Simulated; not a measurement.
Geometry (Å), basis def2-SVPD:
```xyz
2

F      0.00000     0.00000    -0.69824
F      0.00000     0.00000     0.69824
```

Output of a run of the program:

```
Functional definition: HF
integrals: 0.02 GiB planned
445 factors; integrals over basis functions are off by at most 8.4e-4 eV
mean field: 0.08 GiB planned
mean field evaluation 1: about -5398.3198 eV, gradient 1.1e1 eV
mean field evaluation 2: about -5398.4231 eV, gradient 1.1e1 eV
mean field evaluation 4: about -5399.0299 eV, gradient 1.2e0 eV
mean field evaluation 8: about -5399.0429 eV, gradient 1.0e-4 eV
mean field evaluation 16: about -5399.0429 eV, gradient 1.5e-4 eV
mean field evaluation 32: about -5399.3829 eV, gradient 1.7e-6 eV
mean field evaluation 64: about -5399.0429 eV, gradient 2.0e-6 eV
mean field evaluation 96: about -5397.0478 eV, gradient 6.4e0 eV
mean field evaluation 128: about -5399.0429 eV, gradient 2.0e-4 eV
mean field evaluation 160: about -5397.1457 eV, gradient 4.5e-3 eV
mean field evaluation 192: about -5397.1408 eV, gradient 2.8e-1 eV
mean field evaluation 224: about -5399.0412 eV, gradient 4.5e-1 eV
mean field evaluation 256: about -5398.9121 eV, gradient 6.0e-1 eV
mean field -5399.38291760 eV, -198.4236623887 hartree, gradient 1.7e-6 eV, S^2 2.020341; 11 other end points of the search recorded, 0 dependent functions left out
determinant -5399.38291760 eV, -198.4236623887 hartree, with singles and doubles -5409.58028467 eV, -198.7984087164 hartree
determinant -5399.04293118 eV, -198.4111681180 hartree, with singles and doubles -5409.66955045 eV, -198.8016891732 hartree
determinant -5397.14568820 eV, -198.3414457246 hartree, with singles and doubles -5405.94616822 eV, -198.6648574000 hartree
determinant -5393.82841016 eV, -198.2195380051 hartree, with singles and doubles -5402.57328446 eV, -198.5409062083 hartree
determinant -5399.38291760 eV, -198.4236623887 hartree, with singles and doubles -5409.66631032 eV, -198.8015701009 hartree
determinant -5399.04293118 eV, -198.4111681180 hartree, with singles and doubles -5409.72307369 eV, -198.8036561160 hartree
determinant -5399.38291760 eV, -198.4236623887 hartree, with singles and doubles -5409.68558724 eV, -198.8022785145 hartree
determinant -5399.04293118 eV, -198.4111681180 hartree, with singles and doubles -5409.72358303 eV, -198.8036748341 hartree
2 core orbitals not correlated
reference -5399.04293118 eV, -198.4111681180 hartree; 8, 6 occupied and 36, 38 virtual orbitals, 445 factors
second order -10.33625655 eV of doubles, -0.00000000 eV of singles
coupled cluster: 0.11 GiB planned
coupled cluster: 0.13 GiB planned
cycle   1  -10.25082044 eV  change   -5.9e-1 eV  update   6.7e-2
cycle   2  -10.62486090 eV  change   -3.7e-1 eV  update   2.9e-2
cycle   3  -10.68709607 eV  change   -6.2e-2 eV  update   1.1e-2
cycle   4  -10.67894494 eV  change    8.2e-3 eV  update   3.1e-3
cycle   5  -10.68014242 eV  change   -1.2e-3 eV  update   1.1e-3
cycle   6  -10.68055365 eV  change   -4.1e-4 eV  update   3.7e-4
cycle   7  -10.68063921 eV  change   -8.6e-5 eV  update   1.5e-4
cycle   8  -10.68066800 eV  change   -2.9e-5 eV  update   4.4e-5
cycle   9  -10.68064849 eV  change    2.0e-5 eV  update   1.6e-5
cycle  10  -10.68065193 eV  change   -3.4e-6 eV  update   4.5e-6
cycle  11  -10.68064912 eV  change    2.8e-6 eV  update   1.5e-6
perturbative correction -0.28257199 eV, -0.0103843290 hartree
WARN: these amplitudes may be one of several solutions (largest doubles amplitude 0.12, level shift 3.93 eV)
Total energy: -5410.00615228 eV, -198.8140590626 hartree
```

Q: Write an input that produces this run.

A: One answer among several that fit: 
Input:
```yaml
crystal:
  periodic: [false, false, false]
  atoms:
    - {symbol: F, position_ang: [-0.00000000, -0.00000000, -0.69824324]}
    - {symbol: F, position_ang: [0.00000000, 0.00000000, 0.69824324]}
basis:
  gaussian:
    orbitals: def2-SVPD
magnetization: {spin_polarized: true, initial_magnetization: 2}
correlation: {method: ccsd_t, electrons: outside_noble_gas}
```
